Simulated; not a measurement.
Bulk modulus B0 (GPa) of 44 elemental metals, computed with PBE (plane waves, PAW) and with r²SCAN (PAW). The set holds measured phases with no doubt noted on the run or the magnetic state but for the caveats below. 1 more of the class have both values but aren't in it, for one of these reasons: built or high-temperature cells, doubts on the run or the magnetic state, unlike cells, values of zero, layered or molecular crystals. Solids without a value at one level (not run, failed, or a magnetic order lost), or held back for tests, aren't counted.

Every twentieth of the way through the set, in order of the shift (worked out from unrounded values):

```tsv
solid	PBE	r²SCAN	shift (%)
bcc Fe	197	170	-13.5
bcc Li	13.9	13.1	-6.1
bcc Rb	2.78	2.64	-5.3
bcc Ba	8.70	8.39	-3.5
hcp Lu	46.4	46.5	+0.1
hcp Be	123	124	+1.3
hcp Zr	93.3	95.2	+2.0
hcp Hf	107	110	+3.0
bcc Ta	194	201	+3.4
bcc Mo	259	271	+4.7
bcc V	182	194	+6.1
hcp Tc	300	320	+6.9
hcp Ru	311	337	+8.4
fcc Pt	248	271	+9.5
hcp Mg	36.0	39.6	+10.0
fcc Au	139	154	+10.3
fcc Pb	39.2	43.7	+11.6
hcp Cd	38.4	43.9	+14.2
body-centred tetragonal In	35.5	42.3	+19.0
fcc Al	76.9	92.8	+21
α-phase Ga	48.4	63.4	+31
```

The shift from PBE to r²SCAN has a median of +5.9 %, and eight in ten lie between -4.9 % and +17.9 %; r²SCAN is the larger in 35 of 44. Each level is at its own cell, so the shift holds the change of volume too.

The program's runs of these crystals have no spin polarisation, but for bcc Fe, hcp Co, fcc Ni. A magnetic state wasn't tried for fcc Pd, hcp Sc, bcc V, fcc Pt, hcp Ti, hcp Y, fcc Rh with meta-GGA or hybrid levels, which favour moments.

Density-functional runs with spin start from parallel moments for bcc Fe, parallel moments for hcp Co, parallel moments for fcc Ni.

Spin–orbit coupling is left out, also for the solids with elements from indium on (bcc Ta, body-centred tetragonal In, fcc Pt, hcp Os, bcc Ba, white tin (β-Sn), double-hcp La, bcc W, hcp Tl, fcc Ir and 6 more); its size isn't shown.

Each level is taken at its own relaxed cell. Caveats: the cell is over a tenth larger than the published one (another phase or state, or a fault of the published cell, is possible) (PBE: hcp Tl). The program's density-functional and Hartree–Fock values are scalar-relativistic unless marked +SOC, with PAW data made under PBE.
